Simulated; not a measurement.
The same path of AlH5O (7 atoms, charge 0, multiplicity 1) was run twice with different band settings. Lost on the way: Al1–H2, O5–H7. Made: H2–H7.

Method: RKS PBE0-D4/def2-mTZVP.

Relaxed end points:

```xyz
7
Properties=species:S:1:pos:R:3
Al 0.040 0.039 0.097
H -0.059 0.613 1.593
H 1.401 0.253 -0.705
H -1.323 -0.120 -0.736
O 0.137 -1.925 0.653
H -0.648 -2.389 0.335
H 0.123 -1.996 1.617
```

```xyz
7
Properties=species:S:1:pos:R:3
Al 0.040 -0.578 -0.364
H -0.068 0.262 2.143
H 1.426 0.160 -0.532
H -1.373 0.134 -0.498
O 0.127 -2.263 -0.113
H -0.663 -2.803 -0.033
H 0.183 -0.436 2.250
```

Common settings: movable images 7; spring 5.0 eV/Å²; start path through a guess of the saddle point; force threshold 0.05 eV/Å; iteration limit 60; end points relaxed.

| run | climbing image | optimiser |
| --- | --- | --- |
| 1 | yes | quadratic models (default) |
| 2 | from the first iteration | lbfgs |

Q: What does each run give, and how far can it be trusted?

A: Run 1: converged after 9 iterations, highest image 0.724 eV above the first end. A vibrational analysis at the climbing image gives one clearly imaginary mode, 1331i cm⁻¹: a first-order saddle point.
Run 2: converged after 43 iterations, highest image 0.725 eV above the first end. Another band between the same ends (7 images) ends at a top of the same energy, where a vibrational analysis finds 1 clearly imaginary mode.
The orbitals stay closed-shell, which can raise the energy where a bond breaks towards radicals; this wasn't checked here.

Wall times: PBE0-D4/def2-mTZVP relaxation (2 runs, 7 atoms), 20 to 30 s each; PBE0-D4/def2-mTZVP vibrational analysis, 66 s; PBE0-D4/def2-mTZVP path search (2 runs, 7 atoms), 2.5 to 10 min each. They ran on one thread of Arm Neoverse N1. Launch command: `dft run input.yaml --threads 1 --pin off --max-ram 2048MiB --backend cpu --events-out ev --progress --plain --runs-dir out`. This isn't a like-for-like benchmark. The hosts were shared with other jobs. The program was a development build.
